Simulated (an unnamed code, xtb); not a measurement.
Ligand exchange: C4H10O + BH(CH3)(SH) → C4H10S + BH(CH3)(OH)

Species: C4H10O (2-methyl-1-propanol) `CC(C)CO`, singlet; BH(CH3)(SH), singlet; C4H10S (isobutyl mercaptan) `CC(C)CS`, singlet; BH(CH3)(OH), singlet. The partners trade OH for SH: C–OH and B–SH bonds give way to C–SH and B–OH.

Shapes, held fixed at every level: PBE0-D4/def2-TZVP. Flexible molecules stand in one conformer, not always the lowest. Programs: unnamed code, xtb 6.7.1, xtb 6.7.1 later snapshot. Electronic energies: no zero-point or thermal term.

(1) Estimate ΔE of this reaction.

## Answers

(1) The highest level, CCSD(T)/CBS estimate, gives ΔE = -82.8 kJ/mol; the levels span -85.9 to -59.5. The column of differences is taken from that level and isn't an error. No measured value is set beside it here. The CBS estimate extrapolates MP2 from def2-TZVPP and def2-QZVPP and adds CCSD(T) − MP2 in the triple-zeta set, cores frozen. Core time is wall time times threads, on shared x86 and Arm servers, and rough.

```csv
level,kind,ΔE (kJ/mol),less CCSD(T)/CBS estimate,core time (sum over the molecules)
GFN2-xTB,semi-empirical,-59.5,+23.3,–
PBE-D4/def2-TZVPP,GGA,-73.6,+9.2,25 s
r2SCAN-D4/def2-TZVPP,meta-GGA,-75.6,+7.2,37 s
B3LYP-D4/def2-TZVPP,global hybrid,-80.4,+2.4,44 s
wB97M-V/def2-TZVPP,range-separated hybrid,-81.6,+1.2,86 s
wB97X-V/def2-TZVPP,range-separated hybrid,-78.3,+4.5,65 s
B2PLYP/def2-TZVPP,double hybrid,-81.0,+1.8,55 s
MP2/def2-TZVPP,perturbation theory,-85.9,-3.1,–
CCSD(T)/CBS estimate,coupled cluster or CI,-82.8,0.0,29 min
```

Time and hardware: 42 of the runs behind this took 1 to 4 threads of various AMD EPYC, Arm Neoverse and Intel Xeon processors (where recorded). Of these: CCSD(T)/def2-TZVPP single point in the unnamed code (4 runs, 8 to 15 atoms), 17 s to 16 min each on 2 to 4 threads. Each time covers all that its run computed. Some hosts were shared with other jobs. The unnamed code was a development build.
